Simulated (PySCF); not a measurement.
**Complexes of methanol**

Gas-phase complexes of methanol, each in one structure from a short search with a few starts, optimised by PBE0-D3(BJ)/def2-TZVPD; other ways of binding may lie lower. Energies in kcal/mol, CCSD(T) at its estimated basis limit, counterpoise-corrected (PySCF): interaction is complex less parts frozen as they stand in it. Contacts are written partner···methanol; electrostatic, Pauli and orbital are terms of the uncorrected MP2 energy, whose rest is dispersion or correlation. The CCSD(T) estimate is Hartree-Fock/aug-cc-pVQZ, plus the MP2 correlation part extrapolated as X⁻³ from aug-cc-pVTZ and aug-cc-pVQZ, plus CCSD(T) less MP2 in aug-cc-pVDZ; noble-gas cores are frozen. It isn't the exact limit.

No frequency run checks that these structures are minima. 1 further partner within 0.25 kcal/mol of a listed one is not ranked.

(1) Order these partners of methanol by interaction energy, strongest first: hydrogen chloride, hydrogen sulfide, hydrogen fluoride, cyanide, phosphine, carbon monoxide.

## Answers

(1) cyanide (-18.4), hydrogen fluoride (-10.1), hydrogen chloride (-6.7), hydrogen sulfide (-3.2), carbon monoxide (-2.0), phosphine (-1.3).
```csv
partner,contact,distance (Å),interaction,electrostatic,Pauli,orbital
cyanide,N···H,1.70,-18.4,-25.8,24.6,-13.9
hydrogen fluoride,H···O,1.63,-10.1,-17.4,17.3,-8.4
hydrogen chloride,H···O,1.73,-6.7,-14.5,19.0,-7.9
hydrogen sulfide,H···O,2.10,-3.2,-5.4,6.3,-1.9
carbon monoxide,C···H,2.31,-2.0,-2.8,3.8,-1.1
phosphine,H···O,2.47,-1.3,-1.5,2.6,-0.6
```

Run times: 7 timed runs behind this (inputs of 8 to 10 atoms) needed 2 to 8 min of wall time each (median 3.9 min), on one thread of various AMD EPYC, Arm Neoverse and Intel Xeon processors. The hosts were shared with other jobs, which can slow a run.
